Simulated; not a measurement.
We consider zinc-blende HgS (metastable phase), described by r²SCAN+SOC (PAW).

Numerical settings: plane-wave cutoff 560 eV, 10×10×10 k mesh, Fermi–Dirac smearing 0.01 eV, PAW data made under PBE.

Pressure at four volumes; x = ln(V/25.755 Å³). One pressure is withheld.

| V (Å³/atom) | x | P (GPa) |
|---|---|---|
| 24.210 | -0.0619 | ? |
| 24.725 | -0.0408 | 2.71 |
| 25.755 | 0.0000 | 0.00 |
| 27.300 | 0.0583 | -3.05 |

Task: Pass a parabola P(x) through the three rows shown, estimate the bulk modulus and its pressure derivative near zero pressure, and predict the withheld pressure.

Result: Slopes between the rows: (0.00 − (2.71))/(0.0000 − (-0.0408)) = -66.42 and (-3.05 − (0.00))/(0.0583 − (0.0000)) = -52.32 GPa. Their difference over the span 0.0991 is c = 14.10/0.0991 = 142.3 GPa, so P(x) = 2.71 + (-66.42)(x − (-0.0408)) + 142.3 (x − (-0.0408))(x − (0.0000)). At the middle row B = −dP/dx = −[-66.42 + 142.3 × 0.0408] = 60.6 GPa, and B′ = dB/dP = 2c/B = 4.7. At x = -0.0619 the parabola gives 4.30 GPa; the run gives 4.32 GPa. The Birch–Murnaghan fit to the energies at all volumes has B0 = 60.2 GPa and B′ = 4.8.
